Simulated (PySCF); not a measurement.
# C₅H₇F: core binding energies at several levels of theory

How much do the core binding energies of C₅H₇F (`C=C/C(F)=C/C`) depend on the level of theory, and what does each level cost?

The runs use PySCF 2.14.0, with density-fitted response routines of our own; the level of theory stands in each step. All values are computed, except where a source is named. Atoms count from 0, in the outputs and in this text.

### 1 Starting geometry

13 atoms, charge 0, multiplicity 1; geometry from: GFN2-xTB. The atoms were then displaced at random by about 0.01 Å, so the start is not that level's minimum.

Bonds of the start (Å): C0–C1 1.35, C1–C2 1.46, C2–F3 1.35, C2–C4 1.32, C4–C5 1.49, C0–H6 1.08, C0–H7 1.06, C1–H8 1.06, C4–H9 1.06, C5–H10 1.09, C5–H11 1.09, C5–H12 1.09.

### 2 Relaxing the molecule at PBE0-D3(BJ)/def2-SVP

What the job is given:

```
{"job": {"xc": "PBE0", "basis": "def2-SVP", "d3": "d3bj", "grid": 1, "shake": 0.01, "kind": "geom"}, "charge": 0, "multiplicity": 1}
C      2.314150     0.844770     0.999800
C      1.430650     0.622800     0.008020
C      0.110560     0.027440     0.193880
F     -0.140990    -0.272370     1.487700
C     -0.762330    -0.239010    -0.765660
C     -2.102270    -0.841270    -0.537540
H      3.264850     1.313790     0.811770
H      2.072230     0.633540     2.013030
H      1.672810     0.875790    -0.996140
H     -0.497960     0.014350    -1.761590
H     -2.889920    -0.175700    -0.876070
H     -2.253960    -1.058350     0.524620
H     -2.212020    -1.762680    -1.112130
```

Run with:

```console
> OMP_NUM_THREADS=1 python probes_run.py task.json out
```

This one command runs all jobs of the session in turn.

What it wrote:

```text
step   0  E = -294.00201243  max force = 0.025756
step   1  E = -294.00456803  max force = 0.011046
step   2  E = -294.00526122  max force = 0.003725
step   3  E = -294.00525235  max force = 0.011822
step   4  E = -294.00550810  max force = 0.000911
step   5  E = -294.00549154  max force = 0.001660
step   6  E = -294.00553929  max force = 0.000261
step   7  E = -294.00554602  max force = 0.000245
optimisation converged
```

Wall time 35 s (1 thread of Arm Neoverse V2, shared host); peak memory 0.51 GiB.

The steps of the relaxation:

| step | energy from step 0 (eV) | largest force component (eV/Å) |
| --- | --- | --- |
| 0 | 0.0000 | 1.3244 |
| 1 | -0.0695 | 0.5680 |
| 2 | -0.0884 | 0.1915 |
| 3 | -0.0882 | 0.6079 |
| 4 | -0.0951 | 0.0468 |
| 5 | -0.0947 | 0.0854 |
| 6 | -0.0960 | 0.0134 |
| 7 | -0.0962 | 0.0126 |

Close pairs (by a distance rule), those that changed most:

| bond | before (Å) | after (Å) | change (Å) |
| --- | --- | --- | --- |
| C4–H9 | 1.061 | 1.094 | +0.032 |
| C1–H8 | 1.063 | 1.094 | +0.031 |
| C0–H7 | 1.063 | 1.092 | +0.029 |
| C5–H10 | 1.085 | 1.103 | +0.018 |
| C2–C4 | 1.324 | 1.341 | +0.017 |
| C0–H6 | 1.077 | 1.092 | +0.015 |
| C5–H12 | 1.091 | 1.103 | +0.011 |
| C2–F3 | 1.352 | 1.342 | -0.010 |

The final coordinates are the input of the step that follows.

| at the end point | value |
| --- | --- |
| rotational constants (GHz, main isotopes) | 9.444, 2.162, 1.778 |
| dipole moment (D) | 1.28 |

### 3 Core holes by ΔSCF: SCAN, X2C

What the job is given:

```
{"job": {"kind": "xps"}, "charge": 0, "multiplicity": 1}
C      2.118192     1.226959     1.046309
C      1.350857     0.796406     0.037401
C      0.115338     0.054290     0.213163
F     -0.211330    -0.184473     1.492570
C     -0.682600    -0.386566    -0.770589
C     -1.948187    -1.143853    -0.574513
H      3.038816     1.781970     0.855967
H      1.841800     1.033808     2.085338
H      1.632714     0.992067    -1.001392
H     -0.359428    -0.158960    -1.790150
H     -2.812763    -0.580978    -0.965508
H     -2.127977    -1.352494     0.488269
H     -1.925998    -2.102736    -1.118318
```

With the program's defaults for keys left out, this is: delta-SCF UKS SCAN, pcX-2 on the ionised atom, pcseg-1 elsewhere, spin-free X2C.

What it wrote:

```text
ground state, core basis on atom 0 (C), 150 functions
  cycle   1  E = -294.47319816  |g| = 5.41e-01
  cycle   2  E = -294.42568416  |g| = 7.22e-01
  cycle   3  E = -294.53721985  |g| = 1.32e-01
  cycle   4  E = -294.54112631  |g| = 4.05e-02
  cycle   5  E = -294.54152210  |g| = 1.64e-02
  cycle   6  E = -294.54157941  |g| = 5.26e-03
  cycle   7  E = -294.54158377  |g| = 1.80e-03
  cycle   8  E = -294.54158379  |g| = 1.03e-03
  cycle   9  E = -294.54158521  |g| = 4.02e-04
  E(ground) = -294.54831343 Eh
hole in C 1s of atom 0
  cycle   1  E = -283.29232622  |g| = 1.51e+00
  cycle   2  E = -282.15074559  |g| = 1.98e+00
  cycle   3  E = -283.69147202  |g| = 5.74e-01
  cycle   4  E = -283.75730287  |g| = 4.41e-01
  cycle   5  E = -283.87582846  |g| = 1.26e-01
  cycle   6  E = -283.88376157  |g| = 5.85e-02
  cycle   7  E = -283.88541054  |g| = 1.17e-02
  cycle   8  E = -283.88548848  |g| = 6.96e-03
  cycle   9  E = -283.88552622  |g| = 3.76e-03
  cycle  10  E = -283.88554687  |g| = 2.45e-03
  cycle  11  E = -283.88555863  |g| = 1.49e-03
  cycle  12  E = -283.88556621  |g| = 9.26e-04
  cycle  13  E = -283.88556814  |g| = 4.64e-04
  E(ion) = -283.89237786 Eh   <S^2> = 0.7992   hole on atom = 1.000   binding energy = 289.963 eV
ground state, core basis on atom 1 (C), 150 functions
  cycle   1  E = -294.54203396  |g| = 6.24e-02
  cycle   2  E = -294.54108528  |g| = 6.49e-02
  cycle   3  E = -294.54171276  |g| = 4.35e-02
  cycle   4  E = -294.54224315  |g| = 1.16e-02
  cycle   5  E = -294.54227667  |g| = 2.12e-03
  cycle   6  E = -294.54227754  |g| = 5.36e-04
  cycle   7  E = -294.54227879  |g| = 1.89e-04
  E(ground) = -294.54917891 Eh
hole in C 1s of atom 1
  cycle   1  E = -283.27890551  |g| = 1.51e+00
  cycle   2  E = -282.16490066  |g| = 2.04e+00
  cycle   3  E = -283.68211935  |g| = 5.54e-01
  cycle   4  E = -283.59787211  |g| = 6.16e-01
  cycle   5  E = -283.82626831  |g| = 2.13e-01
  cycle   6  E = -283.85192683  |g| = 7.09e-02
  cycle   7  E = -283.85402086  |g| = 2.12e-02
  cycle   8  E = -283.85436728  |g| = 1.27e-02
  cycle   9  E = -283.85462403  |g| = 9.47e-03
  cycle  10  E = -283.85483762  |g| = 8.65e-03
  cycle  11  E = -283.85518934  |g| = 7.84e-03
  cycle  12  E = -283.85558648  |g| = 4.41e-03
  cycle  13  E = -283.85562126  |g| = 2.42e-03
  cycle  14  E = -283.85565036  |g| = 1.72e-03
  cycle  15  E = -283.85565496  |g| = 6.99e-04
  cycle  16  E = -283.85565523  |g| = 3.55e-04
  E(ion) = -283.86179839 Eh   <S^2> = 0.9143   hole on atom = 1.000   binding energy = 290.818 eV
ground state, core basis on atom 2 (C), 150 functions
  cycle   1  E = -294.54688084  |g| = 6.01e-02
  cycle   2  E = -294.54651152  |g| = 4.38e-02
  cycle   3  E = -294.54641705  |g| = 4.63e-02
  cycle   4  E = -294.54699227  |g| = 8.55e-03
  cycle   5  E = -294.54701540  |g| = 1.95e-03
  cycle   6  E = -294.54701502  |g| = 4.96e-04
  E(ground) = -294.55362361 Eh
hole in C 1s of atom 2
  cycle   1  E = -283.21841120  |g| = 1.51e+00
  cycle   2  E = -281.33525108  |g| = 2.40e+00
  cycle   3  E = -283.62920443  |g| = 5.85e-01
  cycle   4  E = -283.73281379  |g| = 3.80e-01
  cycle   5  E = -283.78785841  |g| = 1.16e-01
  cycle   6  E = -283.79243011  |g| = 3.93e-02
  cycle   7  E = -283.79315153  |g| = 2.46e-02
  cycle   8  E = -283.79353645  |g| = 1.28e-02
  cycle   9  E = -283.79372156  |g| = 6.61e-03
  cycle  10  E = -283.79384891  |g| = 7.39e-03
  cycle  11  E = -283.79395912  |g| = 3.39e-03
  cycle  12  E = -283.79400852  |g| = 2.35e-03
  cycle  13  E = -283.79402705  |g| = 1.47e-03
  cycle  14  E = -283.79403539  |g| = 7.63e-04
  cycle  15  E = -283.79403772  |g| = 3.96e-04
  E(ion) = -283.80041769 Eh   <S^2> = 0.8693   hole on atom = 1.000   binding energy = 292.610 eV
ground state, core basis on atom 3 (F), 150 functions
  cycle   1  E = -294.58483212  |g| = 1.19e-01
  cycle   2  E = -294.58387875  |g| = 8.41e-02
  cycle   3  E = -294.58371551  |g| = 8.27e-02
  cycle   4  E = -294.58501423  |g| = 1.93e-02
  cycle   5  E = -294.58512701  |g| = 1.34e-03
  cycle   6  E = -294.58512871  |g| = 5.60e-04
  cycle   7  E = -294.58512764  |g| = 2.18e-04
  E(ground) = -294.59387900 Eh
hole in F 1s of atom 3
  cycle   1  E = -268.22166206  |g| = 2.58e+00
  cycle   2  E = -267.93238470  |g| = 2.25e+00
  cycle   3  E = -268.91747340  |g| = 6.25e-01
  cycle   4  E = -268.95544881  |g| = 5.35e-01
  cycle   5  E = -269.11468064  |g| = 7.78e-02
  cycle   6  E = -269.11581644  |g| = 6.76e-02
  cycle   7  E = -269.11842708  |g| = 1.82e-02
  cycle   8  E = -269.11859316  |g| = 5.72e-03
  cycle   9  E = -269.11861274  |g| = 1.82e-03
  cycle  10  E = -269.11861687  |g| = 1.23e-03
  cycle  11  E = -269.11862148  |g| = 1.15e-03
  cycle  12  E = -269.11862156  |g| = 1.15e-03
  cycle  13  E = -269.11860632  |g| = 1.03e-03
  cycle  14  E = -269.11858417  |g| = 9.57e-04
  cycle  15  E = -269.11858189  |g| = 7.97e-04
  cycle  16  E = -269.11857634  |g| = 6.04e-04
  cycle  17  E = -269.11857495  |g| = 3.92e-04
  E(ion) = -269.13311168 Eh   <S^2> = 0.7597   hole on atom = 1.000   binding energy = 692.823 eV
ground state, core basis on atom 4 (C), 150 functions
  cycle   1  E = -294.54142474  |g| = 9.25e-02
  cycle   2  E = -294.53971690  |g| = 1.27e-01
  cycle   3  E = -294.54216197  |g| = 2.22e-02
  cycle   4  E = -294.54218019  |g| = 1.61e-02
  cycle   5  E = -294.54225481  |g| = 2.33e-03
  cycle   6  E = -294.54225777  |g| = 5.51e-04
  cycle   7  E = -294.54225737  |g| = 2.08e-04
  E(ground) = -294.54913050 Eh
hole in C 1s of atom 4
  cycle   1  E = -283.28729077  |g| = 1.52e+00
  cycle   2  E = -282.14263874  |g| = 2.06e+00
  cycle   3  E = -283.71449551  |g| = 5.53e-01
  cycle   4  E = -283.78485306  |g| = 3.97e-01
  cycle   5  E = -283.87000187  |g| = 1.26e-01
  cycle   6  E = -283.87733966  |g| = 4.33e-02
  cycle   7  E = -283.87836890  |g| = 9.53e-03
  cycle   8  E = -283.87843179  |g| = 6.78e-03
  cycle   9  E = -283.87846618  |g| = 3.78e-03
  cycle  10  E = -283.87848861  |g| = 2.26e-03
  cycle  11  E = -283.87850096  |g| = 1.41e-03
  cycle  12  E = -283.87850568  |g| = 7.57e-04
  cycle  13  E = -283.87850652  |g| = 6.12e-04
  cycle  14  E = -283.87850871  |g| = 3.27e-04
  E(ion) = -283.88536212 Eh   <S^2> = 0.7985   hole on atom = 1.000   binding energy = 290.176 eV
ground state, core basis on atom 5 (C), 150 functions
  cycle   1  E = -294.53963607  |g| = 5.86e-02
  cycle   2  E = -294.53933773  |g| = 3.85e-02
  cycle   3  E = -294.53914497  |g| = 4.57e-02
  cycle   4  E = -294.53971266  |g| = 9.85e-03
  cycle   5  E = -294.53974019  |g| = 9.78e-04
  cycle   6  E = -294.53973941  |g| = 1.73e-04
  E(ground) = -294.54633171 Eh
hole in C 1s of atom 5
  cycle   1  E = -283.29127609  |g| = 1.50e+00
  cycle   2  E = -282.65203291  |g| = 1.76e+00
  cycle   3  E = -283.74556204  |g| = 4.46e-01
  cycle   4  E = -283.76015778  |g| = 3.95e-01
  cycle   5  E = -283.84900000  |g| = 6.78e-02
  cycle   6  E = -283.85002818  |g| = 4.99e-02
  cycle   7  E = -283.85121805  |g| = 1.10e-02
  cycle   8  E = -283.85127961  |g| = 5.49e-03
  cycle   9  E = -283.85129939  |g| = 2.75e-03
  cycle  10  E = -283.85130503  |g| = 1.51e-03
  cycle  11  E = -283.85131215  |g| = 1.00e-03
  cycle  12  E = -283.85131727  |g| = 8.33e-04
  cycle  13  E = -283.85132290  |g| = 6.88e-04
  cycle  14  E = -283.85133236  |g| = 4.74e-04
  E(ion) = -283.85722816 Eh   <S^2> = 0.7714   hole on atom = 1.000   binding energy = 290.865 eV
```

Wall time 43 s (1 thread of Arm Neoverse V2, shared host); peak memory 0.52 GiB.

The holes in one table. −ε is the ground-state orbital energy:

| hole | stands for | environment | ΔSCF (eV) | −ε (eV) | ⟨S²⟩ |
| --- | --- | --- | --- | --- | --- |
| C1s on C0 | C0 | terminal =CH2 carbon | 289.96 | 273.7 | 0.799 |
| C1s on C1 | C1 | alkene CH | 290.82 (doubtful) | 274.1 | 0.914 |
| C1s on C2 | C2 | fully substituted alkene carbon | 292.61 (doubtful) | 275.9 | 0.869 |
| F1s on F3 | F3 | vinylic fluorine | 692.82 | 667.0 | 0.760 |
| C1s on C4 | C4 | alkene CH | 290.18 | 273.9 | 0.798 |
| C1s on C5 | C5 | allylic methyl carbon | 290.87 | 273.7 | 0.771 |

Doubtful: the ion did not converge, its hole moved, or its ⟨S²⟩ is well above 0.75.

### 4 Core holes by ΔSCF: B3LYP, X2C

Same as in step 3 but for these lines:

```diff
@@ -1,2 +1,2 @@
-{"job": {"kind": "xps"}, "charge": 0, "multiplicity": 1}
+{"job": {"kind": "xps", "xc": "B3LYP"}, "charge": 0, "multiplicity": 1}
 C      2.118192     1.226959     1.046309
```

Level: delta-SCF UKS B3LYP, pcX-2 on the ionised atom, pcseg-1 elsewhere, spin-free X2C.

What it wrote:

```text
ground state, core basis on atom 0 (C), 150 functions
  cycle   1  E = -294.62361783  |g| = 4.96e-01
  cycle   2  E = -294.58786644  |g| = 6.66e-01
  cycle   3  E = -294.67523136  |g| = 9.89e-02
  cycle   4  E = -294.67736781  |g| = 3.44e-02
  cycle   5  E = -294.67765169  |g| = 1.09e-02
  cycle   6  E = -294.67767745  |g| = 3.72e-03
  cycle   7  E = -294.67768000  |g| = 1.24e-03
  cycle   8  E = -294.67767949  |g| = 2.16e-04
  E(ground) = -294.67823770 Eh
hole in C 1s of atom 0
  cycle   1  E = -283.43170053  |g| = 1.51e+00
  cycle   2  E = -282.49749125  |g| = 1.93e+00
  cycle   3  E = -283.88918983  |g| = 4.72e-01
  cycle   4  E = -283.94286698  |g| = 3.46e-01
  cycle   5  E = -284.01201737  |g| = 7.90e-02
  cycle   6  E = -284.01475129  |g| = 2.91e-02
  cycle   7  E = -284.01517319  |g| = 5.60e-03
  cycle   8  E = -284.01519668  |g| = 2.77e-03
  cycle   9  E = -284.01520648  |g| = 1.25e-03
  cycle  10  E = -284.01521278  |g| = 5.97e-04
  cycle  11  E = -284.01521267  |g| = 4.10e-04
  E(ion) = -284.01578839 Eh   <S^2> = 0.7727   hole on atom = 1.000   binding energy = 290.140 eV
ground state, core basis on atom 1 (C), 150 functions
  cycle   1  E = -294.67814925  |g| = 4.35e-02
  cycle   2  E = -294.67802597  |g| = 2.78e-02
  cycle   3  E = -294.67807703  |g| = 2.38e-02
  cycle   4  E = -294.67821784  |g| = 3.24e-03
  cycle   5  E = -294.67822035  |g| = 5.11e-04
  cycle   6  E = -294.67822164  |g| = 1.50e-04
  E(ground) = -294.67862686 Eh
hole in C 1s of atom 1
  cycle   1  E = -283.42020860  |g| = 1.52e+00
  cycle   2  E = -282.72875341  |g| = 1.86e+00
  cycle   3  E = -283.92389635  |g| = 3.74e-01
  cycle   4  E = -283.96343330  |g| = 2.20e-01
  cycle   5  E = -283.98372176  |g| = 5.36e-02
  cycle   6  E = -283.98478324  |g| = 2.42e-02
  cycle   7  E = -283.98512210  |g| = 8.17e-03
  cycle   8  E = -283.98517971  |g| = 3.06e-03
  cycle   9  E = -283.98522225  |g| = 1.82e-03
  cycle  10  E = -283.98524760  |g| = 1.74e-03
  cycle  11  E = -283.98525401  |g| = 5.41e-04
  cycle  12  E = -283.98525617  |g| = 1.97e-04
  E(ion) = -283.98561275 Eh   <S^2> = 0.7815   hole on atom = 1.000   binding energy = 290.972 eV
ground state, core basis on atom 2 (C), 150 functions
  cycle   1  E = -294.68209146  |g| = 4.76e-02
  cycle   2  E = -294.68195412  |g| = 3.68e-02
  cycle   3  E = -294.68215573  |g| = 1.91e-02
  cycle   4  E = -294.68222602  |g| = 5.25e-03
  cycle   5  E = -294.68223316  |g| = 6.50e-04
  cycle   6  E = -294.68223275  |g| = 1.76e-04
  E(ground) = -294.68252488 Eh
hole in C 1s of atom 2
  cycle   1  E = -283.35819897  |g| = 1.52e+00
  cycle   2  E = -282.35246699  |g| = 2.11e+00
  cycle   3  E = -283.85074389  |g| = 4.17e-01
  cycle   4  E = -283.89676404  |g| = 2.53e-01
  cycle   5  E = -283.92272481  |g| = 6.30e-02
  cycle   6  E = -283.92427325  |g| = 2.48e-02
  cycle   7  E = -283.92463497  |g| = 6.71e-03
  cycle   8  E = -283.92467828  |g| = 3.22e-03
  cycle   9  E = -283.92470529  |g| = 1.84e-03
  cycle  10  E = -283.92471782  |g| = 1.49e-03
  cycle  11  E = -283.92472270  |g| = 5.01e-04
  cycle  12  E = -283.92472334  |g| = 2.26e-04
  E(ion) = -283.92498299 Eh   <S^2> = 0.7784   hole on atom = 1.000   binding energy = 292.728 eV
ground state, core basis on atom 3 (F), 150 functions
  cycle   1  E = -294.72628350  |g| = 8.50e-02
  cycle   2  E = -294.72594638  |g| = 6.14e-02
  cycle   3  E = -294.72623974  |g| = 4.06e-02
  cycle   4  E = -294.72647760  |g| = 6.80e-03
  cycle   5  E = -294.72648834  |g| = 6.26e-04
  cycle   6  E = -294.72648955  |g| = 1.43e-04
  E(ground) = -294.72714341 Eh
hole in F 1s of atom 3
  cycle   1  E = -268.37283412  |g| = 2.60e+00
  cycle   2  E = -268.26238492  |g| = 2.18e+00
  cycle   3  E = -269.18481029  |g| = 4.58e-01
  cycle   4  E = -269.19038795  |g| = 4.07e-01
  cycle   5  E = -269.27691118  |g| = 3.75e-02
  cycle   6  E = -269.27732917  |g| = 2.56e-02
  cycle   7  E = -269.27767789  |g| = 6.67e-03
  cycle   8  E = -269.27770057  |g| = 1.55e-03
  cycle   9  E = -269.27770166  |g| = 3.96e-04
  E(ion) = -269.27826223 Eh   <S^2> = 0.7547   hole on atom = 1.000   binding energy = 692.499 eV
ground state, core basis on atom 4 (C), 150 functions
  cycle   1  E = -294.67749181  |g| = 6.61e-02
  cycle   2  E = -294.67657340  |g| = 8.75e-02
  cycle   3  E = -294.67788200  |g| = 1.70e-02
  cycle   4  E = -294.67791719  |g| = 1.16e-02
  cycle   5  E = -294.67795299  |g| = 4.47e-04
  cycle   6  E = -294.67795377  |g| = 1.20e-04
  E(ground) = -294.67843475 Eh
hole in C 1s of atom 4
  cycle   1  E = -283.42682721  |g| = 1.52e+00
  cycle   2  E = -282.51456413  |g| = 1.97e+00
  cycle   3  E = -283.91247064  |g| = 4.33e-01
  cycle   4  E = -283.96288605  |g| = 2.93e-01
  cycle   5  E = -284.00597955  |g| = 8.01e-02
  cycle   6  E = -284.00873463  |g| = 2.16e-02
  cycle   7  E = -284.00899813  |g| = 4.06e-03
  cycle   8  E = -284.00901668  |g| = 2.20e-03
  cycle   9  E = -284.00902347  |g| = 1.24e-03
  cycle  10  E = -284.00902731  |g| = 8.12e-04
  cycle  11  E = -284.00902854  |g| = 2.92e-04
  E(ion) = -284.00950577 Eh   <S^2> = 0.7709   hole on atom = 1.000   binding energy = 290.316 eV
ground state, core basis on atom 5 (C), 150 functions
  cycle   1  E = -294.67583363  |g| = 4.26e-02
  cycle   2  E = -294.67582194  |g| = 1.60e-02
  cycle   3  E = -294.67583699  |g| = 1.35e-02
  cycle   4  E = -294.67587763  |g| = 2.82e-03
  cycle   5  E = -294.67587824  |g| = 2.93e-04
  E(ground) = -294.67639859 Eh
hole in C 1s of atom 5
  cycle   1  E = -283.43082035  |g| = 1.51e+00
  cycle   2  E = -282.97719267  |g| = 1.67e+00
  cycle   3  E = -283.93595688  |g| = 3.15e-01
  cycle   4  E = -283.95511963  |g| = 2.28e-01
  cycle   5  E = -283.98234661  |g| = 3.07e-02
  cycle   6  E = -283.98268542  |g| = 1.63e-02
  cycle   7  E = -283.98281055  |g| = 4.33e-03
  cycle   8  E = -283.98282050  |g| = 1.50e-03
  cycle   9  E = -283.98282337  |g| = 7.45e-04
  cycle  10  E = -283.98282308  |g| = 4.47e-04
  E(ion) = -283.98329468 Eh   <S^2> = 0.7595   hole on atom = 1.000   binding energy = 290.974 eV
```

Run time: 42 s. Hardware: 1 thread of Arm Neoverse V2, shared host; peak memory 0.6 GiB.

Binding energies by hole, beside the orbital energy of the ground state; the difference holds orbital relaxation and, for a density functional, its self-interaction error:

| hole | stands for | environment | ΔSCF (eV) | −ε (eV) | ⟨S²⟩ |
| --- | --- | --- | --- | --- | --- |
| C1s on C0 | C0 | terminal =CH2 carbon | 290.14 | 277.1 | 0.773 |
| C1s on C1 | C1 | alkene CH | 290.97 | 277.4 | 0.781 |
| C1s on C2 | C2 | fully substituted alkene carbon | 292.73 | 279.2 | 0.778 |
| F1s on F3 | F3 | vinylic fluorine | 692.50 | 672.4 | 0.755 |
| C1s on C4 | C4 | alkene CH | 290.32 | 277.2 | 0.771 |
| C1s on C5 | C5 | allylic methyl carbon | 290.97 | 277.1 | 0.760 |

(Continued in part 2 of 4.)
